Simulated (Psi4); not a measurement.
# A workflow on CH5Al (AlH2Me)

We compute a structure relaxation (SVWN-RPA/pcseg-1), then the harmonic vibrations, then a single-point energy (FNO-CCSD(T)/cc-pVTZ), then the excited states (TD-SVWN-RPA/pcseg-1) of CH5Al (AlH2Me). 

Program for the calculation: Psi4 1.11.

## Step 1: The structure to begin with

CH5Al: 7 atoms, total charge 0, spin state singlet. As SMILES, `[H][Al]([H])[CH3]`. Geometry: a GFN2-xTB relaxation, a rough one for these elements and not checked as a minimum. The run starts from this shape.

Bond lengths: Al1–C4 1.985 Å, Al1–H2 1.551 Å, Al1–H3 1.551 Å, C4–H5 1.097 Å, C4–H6 1.098 Å, C4–H7 1.098 Å. Angles: Al1–C4–H5 113.2°, Al1–C4–H6 112.2°, Al1–C4–H7 112.2°, H2–Al1–C4 123.8°, H3–Al1–C4 123.7°, H5–C4–H6 106.1°, H5–C4–H7 105.9°, H6–C4–H7 106.7°, H2–Al1–H3 112.5°.

## Step 2: A structure relaxation at SVWN-RPA/pcseg-1 (density fitting) (run 1)

The input, input.in:

```
memory 1.6 GB

molecule mol {
  Al     0.532240     0.925980    -0.002840
  H      2.079610     1.030730     0.039470
  H     -0.157080     2.315610    -0.032820
  C     -0.456800    -0.794540    -0.002750
  H     -0.578610    -1.223840    -1.005100
  H     -1.469240    -0.690290     0.408830
  H      0.049890    -1.563640     0.595200
  units angstrom
  symmetry c1
}

set {
  reference    rks
  geom_maxiter 60
}

e_tot, wfn = optimize("svwn/pcseg-1", return_wfn=True)
```

Command:

```sh
psi4 -i input.in -o input.out -n 1
```

input.out:

```text
Psi4 1.11 release

gradient() will perform analytic gradient computation.

   => Loading Basis Set <=

    Name: PCSEG-1
    Role: ORBITAL
    Keyword: BASIS

         ---------------------------------------------------------
                                   SCF
                              RKS Reference
                        1 Threads,   1525 MiB Core
         ---------------------------------------------------------

  ==> Geometry <==

    Molecular point group: c1
    Full point group: C1

    Geometry (in Angstrom), charge = 0, multiplicity = 1:

       Center              X                  Y                   Z               Mass
    ------------   -----------------  -----------------  -----------------  -----------------
         AL           0.332264963576     0.578020080279    -0.000477384423    26.981538530000
         H            1.879634963576     0.682770080279     0.041832615577     1.007825032230
         H           -0.357055036424     1.967650080279    -0.030457384423     1.007825032230
         C           -0.656775036424    -1.142499919721    -0.000387384423    12.000000000000
         H           -0.778585036424    -1.571799919721    -1.002737384423     1.007825032230
         H           -1.669215036424    -1.038249919721     0.411192615577     1.007825032230
         H           -0.150085036424    -1.911599919721     0.597562615577     1.007825032230

  Running in c1 symmetry.

  Rotational constants: A =      2.60789  B =      0.34959  C =      0.32671 [cm^-1]
  Rotational constants: A =  78182.68065  B =  10480.46035  C =   9794.58322 [MHz]
  Nuclear repulsion =   50.267355864409339

  Charge       = 0
  Multiplicity = 1
  Electrons    = 24
  Nalpha       = 12
  Nbeta        = 12

  ==> Algorithm <==

  SCF Algorithm Type is DF.
  DIIS enabled.
  MOM disabled.
  Fractional occupation disabled.
  Guess Type is SAD.
  Energy threshold   = 1.00e-08
  Density threshold  = 1.00e-08
  Integral threshold = 1.00e-12

  ==> Primary Basis <==

  Basis Set: PCSEG-1
    Blend: PCSEG-1
    Number of shells: 29
    Number of basis functions: 57
    Number of Cartesian functions: 59
    Spherical Harmonics?: true
    Max angular momentum: 2

  ==> DFT Potential <==

   => LibXC <=

    Version 7.1.2

   => Composite Functional: SVWN <=

    Slater exchange
    Vosko, Wilk & Nusair (VWN5_RPA)

    Deriv               =              1
    GGA                 =          FALSE
    Meta                =          FALSE

    Exchange Hybrid     =          FALSE
    MP2 Hybrid          =          FALSE

   => Exchange Functionals <=

    1.0000         XC_LDA_X

   => Correlation Functionals <=

    1.0000   XC_LDA_C_VWN_RPA

   => LibXC Density Thresholds  <==

    XC_LDA_C_VWN_RPA:  1.00E-15
    XC_LDA_X:  1.00E-15

   => Molecular Quadrature <=

    Radial Scheme          =       TREUTLER
    Pruning Scheme         =           NONE
    Nuclear Scheme         =       TREUTLER

    Blocking Scheme        =         OCTREE
    BS radius alpha        =              1
    Pruning alpha          =              1
    Radial Points          =             75
    Spherical Points       =            302
    Total Points           =         152996
    Total Blocks           =           1202
    Max Points             =            256
    Max Functions          =             57
    Weights Tolerance      =       1.00E-15

   => Loading Basis Set <=

    Name: (PCSEG-1 AUX)
    Role: JKFIT
    Keyword: DF_BASIS_SCF

  ==> Integral Setup <==

  DFHelper Memory: AOs need 0.008 GiB; user supplied 1.064 GiB.
  SCF_SUBTYPE=INCORE selected. In-core MEM_DF algorithm will be used.
  Using in-core AOs.

  ==> MemDFJK: Density-Fitted J/K Matrices <==

    J tasked:                   Yes
    K tasked:                    No
    wK tasked:                   No
    Memory [MiB]:              1089
    Algorithm:                 Core
    Schwarz Cutoff:           1E-12
    Mask sparsity (%):       0.2462
    Fitting Condition:        1E-10

   => Auxiliary Basis Set <=

  Basis Set: (PCSEG-1 AUX)
    Blend: DEF2-UNIVERSAL-JKFIT
    Number of shells: 93
    Number of basis functions: 293
    Number of Cartesian functions: 344
    Spherical Harmonics?: true
    Max angular momentum: 4

  Cached 100.0% of DFT collocation blocks in 0.054 [GiB].

  Minimum eigenvalue in the overlap matrix is 2.2445319214E-02.
  Reciprocal condition number of the overlap matrix is 4.2599246971E-03.
    Using symmetric orthogonalization.

  ==> Pre-Iterations <==

  SCF Guess: Superposition of Atomic Densities via on-the-fly atomic UHF (no occupation information).

   -------------------------
    Irrep   Nso     Nmo
   -------------------------
     A         57      57
   -------------------------
    Total      57      57
   -------------------------

  ==> Iterations <==

                           Total Energy        Delta E     RMS |[F,P]|

[... 4 lines left out ...]
   @DF-RKS iter   4:  -282.50120506111273   -1.14497e-02   5.56713e-04 DIIS/ADIIS
[... 4 lines left out ...]
   @DF-RKS iter   9:  -282.50238167290013   -4.13991e-10   7.11455e-08 DIIS
[... 33 lines left out ...]
  @DF-RKS Final Energy:  -282.50238167290934
[... 7 lines left out ...]
    Empirical Dispersion Energy =           0.0000000000000000
[... 18 lines left out ...]
 Dipole Z            :         -0.0248731            0.0167482           -0.0081249
[... 136 lines left out ...]
	  Convergence Criteria     1.00e-06 *    3.00e-04 *             o    1.20e-03 *             o~
[... 130 lines left out ...]
   @DF-RKS iter   2:  -282.50498340747242   -2.02334e-05   7.67895e-05 DIIS
[... 4 lines left out ...]
   @DF-RKS iter   7:  -282.50499619431417   -1.55751e-11   2.30571e-08 DIIS
[... 18 lines left out ...]
    Nuclear Repulsion Energy =             50.4754566826686855
[... 4 lines left out ...]
    VV10 Nonlocal Energy =                  0.0000000000000000
[... 62 lines left out ...]
    Weights Tolerance      =       1.00E-15
[... 136 lines left out ...]
    Weights Tolerance      =       1.00E-15
[... 35 lines left out ...]
   @DF-RKS iter   3:  -282.50012263585836   -2.05626e-04   9.00999e-05 DIIS
[... 4 lines left out ...]
   @DF-RKS iter   8:  -282.50013984636013   -2.89901e-12   5.53559e-09 DIIS
[... 18 lines left out ...]
    One-Electron Energy =                -491.7954604294945398
[... 4 lines left out ...]
    Total Energy =                       -282.5001398463601276
[... 113 lines left out ...]
	                                 ==> Convergence Check <==
[... 104 lines left out ...]
                           Total Energy        Delta E     RMS |[F,P]|
[... 5 lines left out ...]
   @DF-RKS iter   4:  -282.50341014190457   -9.67547e-07   3.67914e-06 DIIS
[... 4 lines left out ...]
  Energy and wave function converged.
[... 18 lines left out ...]
    Two-Electron Energy =                 183.4414271864301895
[... 18 lines left out ...]
 Dipole X            :          1.1329794           -1.2916846           -0.1587053
[... 100 lines left out ...]
	Measures of convergence in internal coordinates in au.
[... 104 lines left out ...]
   @DF-RKS iter   0:  -282.50623539744385   -2.82506e+02   7.96365e-04
[... 4 lines left out ...]
   @DF-RKS iter   5:  -282.50525190897110   -1.50400e-08   6.22736e-07 DIIS
[... 10 lines left out ...]
    Final Occupation by Irrep:
[... 12 lines left out ...]
    DFT Exchange-Correlation Energy =     -24.8611834695979610
[... 18 lines left out ...]
 Dipole Y            :          2.0023402           -2.2720701           -0.2697299
[... 104 lines left out ...]
	   Step    Total Energy     Delta E     Max Force     RMS Force      Max Disp      RMS Disp
[... 100 lines left out ...]
   @DF-RKS iter   1:  -282.50527467775817   -9.80028e-04   1.75633e-05 DIIS
[... 4 lines left out ...]
   @DF-RKS iter   6:  -282.50527562813261   -2.17142e-11   1.48051e-08 DIIS
[... 18 lines left out ...]
    Nuclear Repulsion Energy =             50.5504396636272304
[... 4 lines left out ...]
    VV10 Nonlocal Energy =                  0.0000000000000000
[... 62 lines left out ...]
    Weights Tolerance      =       1.00E-15
[... 136 lines left out ...]
    Weights Tolerance      =       1.00E-15
[... 24 lines left out ...]
   @DF-RKS iter   3:  -282.50527722869572   -7.04399e-08   1.87810e-06 DIIS
[... 10 lines left out ...]
    Final Occupation by Irrep:
[... 12 lines left out ...]
    DFT Exchange-Correlation Energy =     -24.8590890538158291
[... 18 lines left out ...]
 Dipole Y            :          2.0263892           -2.2893079           -0.2629187
[... 104 lines left out ...]
	   Step    Total Energy     Delta E     Max Force     RMS Force      Max Disp      RMS Disp
[... 100 lines left out ...]
   @DF-RKS iter   1:  -282.50527784945467    5.85623e-06   3.96557e-06 DIIS
[... 4 lines left out ...]
   @DF-RKS iter   6:  -282.50527788491547   -2.27374e-13   2.14109e-09 DIIS
[... 36 lines left out ...]
    One-Electron Energy =                -491.6408645038820282
[... 4 lines left out ...]
    Total Energy =                       -282.5052778849154720
[... 1 line left out ...]
Computation Completed

Properties will be evaluated at   0.000000,   0.000000,   0.000000 [a0]

Properties computed using the SCF density matrix

 Multipole Moments:

 ------------------------------------------------------------------------------------
     Multipole            Electronic (a.u.)      Nuclear  (a.u.)        Total (a.u.)
 ------------------------------------------------------------------------------------

 L = 1.  Multiply by 2.5417464519 to convert [e a0] to [Debye]
 Dipole X            :          1.1419503           -1.2907615           -0.1488112
 Dipole Y            :          2.0268146           -2.2901877           -0.2633730
 Dipole Z            :          0.0726097           -0.0769914           -0.0043817
 Magnitude           :                                                    0.3025382

 ------------------------------------------------------------------------------------

	total time  =          1 seconds =       0.02 minutes

         ------------------------------------------------------------
                                   SCF GRAD
         ------------------------------------------------------------

  ==> Geometry <==

    Molecular point group: c1
    Full point group: C1

    Geometry (in Angstrom), charge = 0, multiplicity = 1:

       Center              X                  Y                   Z               Mass
    ------------   -----------------  -----------------  -----------------  -----------------
         AL           0.325205969496     0.566231132548    -0.002050986540    26.981538530000
         H            1.926706459057     0.573431669097     0.011485700322     1.007825032230
         H           -0.461322418972     1.960050341995    -0.060359154384     1.007825032230
         C           -0.642596954412    -1.115022402745     0.011679428611    12.000000000000
         H           -0.727401340143    -1.501760588387    -1.025718618423     1.007825032230
         H           -1.673952803662    -1.015700492459     0.398699905257     1.007825032230
         H           -0.119167354861    -1.898806360368     0.591736318480     1.007825032230

  Nuclear repulsion =   50.552969694259183

   => Molecular Quadrature <=

    Radial Scheme          =       TREUTLER
    Pruning Scheme         =           NONE
    Nuclear Scheme         =       TREUTLER

    Blocking Scheme        =         OCTREE
    BS radius alpha        =              1
    Pruning alpha          =              1
    Radial Points          =             75
    Spherical Points       =            302
    Total Points           =         152984
    Total Blocks           =           1196
    Max Points             =            256
    Max Functions          =             57
    Weights Tolerance      =       1.00E-15

  -Total Gradient:
     Atom            X                  Y                   Z
    ------   -----------------  -----------------  -----------------
       1        0.000043105422     0.000063023655     0.000006500190
       2       -0.000013229424    -0.000024554709     0.000003172824
       3       -0.000025059919    -0.000027357385     0.000002672533
       4        0.000029883839     0.000012390538    -0.000079776526
       5       -0.000007013921    -0.000007682713    -0.000001786615
       6       -0.000018411709     0.000004146298     0.000034288209
       7       -0.000007803923    -0.000015273150     0.000033814117

	total time  =          1 seconds =       0.02 minutes

    			-----------------------------------------

    			 OPTKING 3.0: for geometry optimizations

    			        with contributions from

    			-----------------------------------------

	                            ===> Fragment 1 <==

	 Z (Atomic Numbers)          Masses                          Geom
	      13.000000            26.981539          0.61455022  1.07002176 -0.00387580
	       1.000000             1.007825          3.64094753  1.08362881  0.02170483
	       1.000000             1.007825         -0.87177303  3.70395834 -0.11406227
	       6.000000            12.000000         -1.21433225 -2.10708696  0.02207092
	       1.000000             1.007825         -1.37458932 -2.83791622 -1.93832727
	       1.000000             1.007825         -3.16331235 -1.91939576  0.75343363
	       1.000000             1.007825         -0.22519366 -3.58822399  1.11821958

	 - Coordinate -           - BOHR/RAD -       - ANG/DEG -
	 R(1,2)           =         3.026536           1.601574
	 R(1,3)           =         3.026371           1.601486
	 R(1,4)           =         3.665993           1.939960
[... 17 lines of this table left out ...]
	 D(3,1,4,7)       =        -2.580354        -147.843422

	        --- Internal Coordinate Step in ANG or DEG, aJ/ANG or AJ/DEG ---
	-------------------------------------------------------------------------------
	           Coordinate      Previous         Force          Change          New
	           ----------      --------        ------          ------        ------
	               R(1,2)       1.60157        0.00011        0.00005       1.60163
	               R(1,3)       1.60149        0.00010        0.00004       1.60153
	               R(1,4)       1.93996       -0.00008       -0.00010       1.93986
[... 17 lines of this table left out ...]
	           D(3,1,4,7)    -147.84342       -0.00000       -0.02452    -147.86794
	-------------------------------------------------------------------------------

	                                 ==> Convergence Check <==

	Measures of convergence in internal coordinates in au.

	Criteria marked as inactive (o), active & met (*), and active & unmet ( ).

	----------------------------------------------------------------------------------------------
	   Step    Total Energy     Delta E     Max Force     RMS Force      Max Disp      RMS Disp
	----------------------------------------------------------------------------------------------
	  Convergence Criteria     1.00e-06 *    3.00e-04 *             o    1.20e-03 *             o
	----------------------------------------------------------------------------------------------
	     8    -282.50527788   -6.50e-07 *    6.15e-05 *    2.27e-05 o    6.89e-04 *    3.50e-04 o  ~
	----------------------------------------------------------------------------------------------

Next Geometry in Ang
	Fragment 1 (Ang)

	   Al   0.3249995355   0.5661351773  -0.0019478934
	    H   1.9265557841   0.5736047499   0.0111849643
	    H  -0.4608333779   1.9603863787  -0.0604569721
	    C  -0.6427035476  -1.1150606190   0.0119949255
	    H  -0.7270573260  -1.5014149625  -1.0255977455
	    H  -1.6742389712  -1.0162149220   0.3985542930
	    H  -0.1192505404  -1.8990125028   0.5917410214

    Final optimized geometry and variables:
    Molecular point group: c1
    Full point group: C1

    Geometry (in Angstrom), charge = 0, multiplicity = 1:

    AL           0.325205969496     0.566231132548    -0.002050986540
    H            1.926706459057     0.573431669097     0.011485700322
    H           -0.461322418972     1.960050341995    -0.060359154384
    C           -0.642596954412    -1.115022402745     0.011679428611
    H           -0.727401340143    -1.501760588387    -1.025718618423
    H           -1.673952803662    -1.015700492459     0.398699905257
    H           -0.119167354861    -1.898806360368     0.591736318480

    Psi4 run time: 0:00:16.64

[set-up sections that repeat, and orbital energies of the middle runs, are left out above]
```

Standard output:

```text
Optimizer: Optimization complete!
```

It took 18 s on 1 thread of AMD EPYC 9R14 (Zen 4), shared host; peak memory 0.31 GiB.

The path in brief:

| step | energy from the first frame kept (eV) | largest force (eV/Å) |
| --- | --- | --- |
| 0 | 0.0000 | 1.0706 |
| 1 | -0.0711 | 0.1431 |
| 2 | 0.0610 | 1.2117 |
| 3 | -0.0280 | 0.6976 |
| 4 | -0.0781 | 0.1255 |
| 5 | -0.0787 | 0.0187 |
| 6 | -0.0788 | 0.0108 |
| 7 | -0.0788 | 0.0044 |

After the run. Bond lengths: Al1–C4 1.940 Å, Al1–H2 1.602 Å, Al1–H3 1.601 Å, C4–H5 1.110 Å, C4–H6 1.106 Å, C4–H7 1.107 Å. Angles: Al1–C4–H5 109.5°, Al1–C4–H6 112.9°, Al1–C4–H7 112.4°, H2–Al1–C4 120.2°, H3–Al1–C4 120.6°, H5–C4–H6 106.7°, H5–C4–H7 106.2°, H6–C4–H7 108.7°, H2–Al1–H3 119.2°.

## Step 3: Vibrational wavenumbers at SVWN-RPA/pcseg-1 (density fitting) (run 2)

The input, ch5al.inp:

```
memory 1600 mb

molecule mol {
  0 1
  Al     0.525181     0.914191    -0.004414
  H      2.126681     0.921392     0.009123
  H     -0.261347     2.308010    -0.062722
  C     -0.442622    -0.767062     0.009317
  H     -0.527426    -1.153801    -1.028081
  H     -1.473978    -0.667741     0.396337
  H      0.080808    -1.550846     0.589374
  symmetry c1
}

set basis pcseg-1
set t 298.15
set rotational_symmetry_number 1

energy_value, wavefunction = frequencies('svwn', return_wfn=True)
```

Command:

```sh
psi4 ch5al.inp ch5al.out -n 1
```

ch5al.out, shortened:

```text
[...]
  Running in c1 symmetry.
[...]
  Nuclear repulsion =   50.552976274193675
[...]
  Multiplicity = 1
[...]
  Nalpha       = 12
  Nbeta        = 12
[...]
    Number of basis functions: 57
[...]
   @DF-RKS iter   1:  -282.05427809718952   -1.02355e-01   1.59162e-02 ADIIS/DIIS
[...]
  -Total Gradient:
     Atom            X                  Y                   Z
    ------   -----------------  -----------------  -----------------
       1        0.000043152341     0.000062970009     0.000006465296
       2       -0.000013347692    -0.000024529219     0.000003182575
       3       -0.000025007432    -0.000027442215     0.000002685907
       4        0.000029788890     0.000012724261    -0.000079689465
       5       -0.000007028014    -0.000007742687    -0.000001877757
       6       -0.000018366932     0.000004103579     0.000034245674
       7       -0.000007720742    -0.000015391144     0.000033872520
[...]
   @DF-RKS iter  11:  -282.50527788494065   -1.30740e-12   5.17310e-09 DIIS
[...]
  @DF-RKS Final Energy:  -282.50527788494065
   => Energetics <=
    Nuclear Repulsion Energy =             50.5529762741936750
    One-Electron Energy =                -491.6408787441923778
    Two-Electron Energy =                 183.4417468357650876
    DFT Exchange-Correlation Energy =     -24.8591222507069851
    Empirical Dispersion Energy =           0.0000000000000000
    VV10 Nonlocal Energy =                  0.0000000000000000
    Total Energy =                       -282.5052778849406536
[...]
  ==> Harmonic Vibrational Analysis <==
[...]
  Freq [cm^-1]                  8.5797             378.8590            434.7922
[...]
  IR activ [km/mol]             0.0493             20.4317             33.6269
[...]
  Freq [cm^-1]                 610.1461            677.8433            724.5185
[...]
  IR activ [km/mol]            20.2638             182.1561            109.5962
[...]
  Freq [cm^-1]                 749.7863           1162.9648           1361.8150
[...]
  IR activ [km/mol]            236.8532            53.5964              6.7510
[...]
  Freq [cm^-1]                1366.3440           1866.5539           1875.5069
[...]
  IR activ [km/mol]             9.0133             123.9490            276.7241
[...]
  Freq [cm^-1]                2967.0668           3060.3859           3091.7423
[...]
  IR activ [km/mol]             0.1724              0.8323              0.3091
[...]
```

Standard output:

```text
Warning: used thermodynamics relations inappropriate for low-frequency modes: ['8.5797' '378.8590' '434.7922' '610.1461']
```

Wall time 38 s (1 thread of AMD EPYC 9R14 (Zen 4), shared host); peak memory 0.32 GiB.

(Continued in part 2 of 2.)
